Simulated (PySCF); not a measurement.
PySCF input (M06-2X/def2-TZVPD):

```python
from pyscf import gto, scf, dft

mol = gto.M(
    atom='''
    Sb    0.00000000    0.00000000    0.00000000
    ''',
    basis='def2-tzvpd',
    ecp='def2-tzvp',
    charge=-1,
    spin=2,
    symmetry='D2h',
    verbose=4,
)

mf = dft.UKS(mol, xc='m062x').density_fit(auxbasis='def2-universal-jkfit')
mf.grids.level = 4
mf.conv_tol = 1e-9
mf.max_cycle = 100
mf.max_memory = 1500
mf.kernel()
if not mf.converged:
    mf = mf.newton()
    mf.kernel(mf.make_rdm1())
mf.analyze()
```

End of the output:

```
Extra cycle  E= -240.174782382086  delta_E= -1.9e-12  |g|= 6.25e-07  |ddm|= 4.25e-06
converged SCF energy = -240.174782382086  <S^2> = 2.0127197  2S+1 = 3.0084679
**** SCF Summaries ****
Total Energy =                        -240.174782382086477
Nuclear Repulsion Energy =               0.000000000000000
One-electron Energy =                 -425.421115294244714
Two-electron Energy =                  185.246332912158238
Two-electron Coulomb Energy =          204.717604142952894
DFT Exchange-Correlation Energy =      -19.471271230794667
HOMO-LUMO gap [eV] =                     2.572550959660872
Wave-function symmetry = B1g
alpha occupancy for each irrep:     Ag  B1g  B2g  B3g   Au  B1u  B2u  B3u
                                     4    1    1    1    0    2    2    2
beta  occupancy for each irrep:     Ag  B1g  B2g  B3g   Au  B1u  B2u  B3u
                                     4    1    1    1    0    2    1    1
**** MO energy ****
alpha MO #1 (Ag #1), energy= -5.70016727928532 occ= 1
alpha MO #2 (B2u #1), energy= -3.90172139310857 occ= 1
alpha MO #3 (B3u #1), energy= -3.90172139310857 occ= 1
alpha MO #4 (B1u #1), energy= -3.88986350354419 occ= 1
alpha MO #5 (Ag #2), energy= -1.18824677645514 occ= 1
alpha MO #6 (B1g #1), energy= -1.18824677646346 occ= 1
alpha MO #7 (B2g #1), energy= -1.177130188422 occ= 1
alpha MO #8 (B3g #1), energy= -1.177130188422 occ= 1
alpha MO #9 (Ag #3), energy= -1.17350729256792 occ= 1
alpha MO #10 (Ag #4), energy= -0.362939705051879 occ= 1
alpha MO #11 (B2u #2), energy= -0.0435746376005266 occ= 1
alpha MO #12 (B3u #2), energy= -0.0435746376005284 occ= 1
alpha MO #13 (B1u #2), energy= -0.0151096684773102 occ= 1
alpha MO #14 (Ag #5), energy= 0.198372471680901 occ= 0
alpha MO #15 (B1g #2), energy= 0.263628428775317 occ= 0
alpha MO #16 (Ag #6), energy= 0.26362845639909 occ= 0
alpha MO #17 (B2g #2), energy= 0.263816899439166 occ= 0
alpha MO #18 (B3g #2), energy= 0.263816899439166 occ= 0
alpha MO #19 (Ag #7), energy= 0.26454484792845 occ= 0
alpha MO #20 (B2u #3), energy= 0.331306823573202 occ= 0
alpha MO #21 (B3u #3), energy= 0.331306823573196 occ= 0
alpha MO #22 (B1u #3), energy= 0.333773731099386 occ= 0
alpha MO #23 (B1g #3), energy= 0.535709568436955 occ= 0
alpha MO #24 (Ag #8), energy= 0.535709588425691 occ= 0
alpha MO #25 (B2g #3), energy= 0.543908946080151 occ= 0
alpha MO #26 (B3g #3), energy= 0.54390894608015 occ= 0
alpha MO #27 (Ag #9), energy= 0.544843960101368 occ= 0
alpha MO #28 (Ag #10), energy= 0.624738969690089 occ= 0
alpha MO #29 (B2u #4), energy= 1.01501963614767 occ= 0
alpha MO #30 (B3u #4), energy= 1.01501963614767 occ= 0
alpha MO #31 (Au #1), energy= 1.03550555351683 occ= 0
alpha MO #32 (B1u #4), energy= 1.03550555351715 occ= 0
alpha MO #33 (B2u #5), energy= 1.04497396130833 occ= 0
alpha MO #34 (B3u #5), energy= 1.04497396130834 occ= 0
alpha MO #35 (B1u #5), energy= 1.04996250065621 occ= 0
alpha MO #36 (B2u #6), energy= 1.05809720239457 occ= 0
alpha MO #37 (B3u #6), energy= 1.05809720239459 occ= 0
alpha MO #38 (B1u #6), energy= 1.08409685636814 occ= 0
alpha MO #39 (B1g #4), energy= 1.56968304976874 occ= 0
alpha MO #40 (Ag #11), energy= 1.56968305359715 occ= 0
alpha MO #41 (B2g #4), energy= 1.59417505508207 occ= 0
alpha MO #42 (B3g #4), energy= 1.59417505508207 occ= 0
alpha MO #43 (Ag #12), energy= 1.60380599192879 occ= 0
alpha MO #44 (B2u #7), energy= 2.63310408573193 occ= 0
alpha MO #45 (B3u #7), energy= 2.63310408573194 occ= 0
alpha MO #46 (Au #2), energy= 2.64865868535855 occ= 0
alpha MO #47 (B1u #7), energy= 2.64865868535987 occ= 0
alpha MO #48 (B2u #8), energy= 2.65787808711978 occ= 0
alpha MO #49 (B3u #8), energy= 2.65787808711978 occ= 0
alpha MO #50 (B1u #8), energy= 2.66109060179278 occ= 0
alpha MO #51 (Ag #13), energy= 3.66986415829933 occ= 0
alpha MO #52 (B2u #9), energy= 39.3317004123814 occ= 0
alpha MO #53 (B3u #9), energy= 39.3317004123814 occ= 0
alpha MO #54 (B1u #9), energy= 39.3369866273155 occ= 0
alpha MO #55 (Ag #14), energy= 40.1606784490818 occ= 0
alpha MO #56 (Ag #15), energy= 112.605552336029 occ= 0
beta  MO #1 (Ag #1), energy= -5.69785134450291 occ= 1
beta  MO #2 (B2u #1), energy= -3.89747755418099 occ= 1
beta  MO #3 (B3u #1), energy= -3.89747755418098 occ= 1
beta  MO #4 (B1u #1), energy= -3.89007019755692 occ= 1
beta  MO #5 (Ag #2), energy= -1.17949507081712 occ= 1
beta  MO #6 (B1g #1), energy= -1.17949507080323 occ= 1
beta  MO #7 (B2g #1), energy= -1.17177055421949 occ= 1
beta  MO #8 (B3g #1), energy= -1.17177055421948 occ= 1
beta  MO #9 (Ag #3), energy= -1.17065911770123 occ= 1
beta  MO #10 (Ag #4), energy= -0.254984670425997 occ= 1
beta  MO #11 (B1u #2), energy= 0.0145683282458786 occ= 1
beta  MO #12 (B2u #2), energy= 0.109107833060889 occ= 0
beta  MO #13 (B3u #2), energy= 0.109107833060888 occ= 0
beta  MO #14 (Ag #5), energy= 0.130241719333157 occ= 0
beta  MO #15 (Ag #6), energy= 0.181614040298413 occ= 0
beta  MO #16 (B1g #2), energy= 0.181614813042701 occ= 0
beta  MO #17 (Ag #7), energy= 0.238131299772063 occ= 0
beta  MO #18 (B2g #2), energy= 0.248210552634096 occ= 0
beta  MO #19 (B3g #2), energy= 0.248210552634095 occ= 0
beta  MO #20 (B2u #3), energy= 0.307200633402795 occ= 0
beta  MO #21 (B3u #3), energy= 0.30720063340279 occ= 0
beta  MO #22 (B1u #3), energy= 0.330271575510146 occ= 0
beta  MO #23 (B1g #3), energy= 0.540660814927156 occ= 0
beta  MO #24 (Ag #8), energy= 0.540661267267299 occ= 0
beta  MO #25 (Ag #9), energy= 0.549546590729711 occ= 0
beta  MO #26 (B2g #3), energy= 0.553482578527605 occ= 0
beta  MO #27 (B3g #3), energy= 0.553482578527603 occ= 0
beta  MO #28 (Ag #10), energy= 0.63599135031645 occ= 0
beta  MO #29 (B2u #4), energy= 1.05938320738128 occ= 0
beta  MO #30 (B3u #4), energy= 1.05938320738128 occ= 0
beta  MO #31 (B2u #5), energy= 1.06194404067479 occ= 0
beta  MO #32 (B3u #5), energy= 1.06194404067479 occ= 0
beta  MO #33 (B1u #4), energy= 1.07271091477305 occ= 0
beta  MO #34 (Au #1), energy= 1.07271091738934 occ= 0
beta  MO #35 (B2u #6), energy= 1.07273829884845 occ= 0
beta  MO #36 (B3u #6), energy= 1.07273829884844 occ= 0
beta  MO #37 (B1u #5), energy= 1.07589975900566 occ= 0
beta  MO #38 (B1u #6), energy= 1.10603106998202 occ= 0
beta  MO #39 (Ag #11), energy= 1.60482652969699 occ= 0
beta  MO #40 (B1g #4), energy= 1.60658169516468 occ= 0
beta  MO #41 (Ag #12), energy= 1.60658186227034 occ= 0
beta  MO #42 (B2g #4), energy= 1.63504564086912 occ= 0
beta  MO #43 (B3g #4), energy= 1.63504564086912 occ= 0
beta  MO #44 (B2u #7), energy= 2.62363731870966 occ= 0
beta  MO #45 (B3u #7), energy= 2.62363731870966 occ= 0
beta  MO #46 (B1u #7), energy= 2.63628585069228 occ= 0
[...]
```
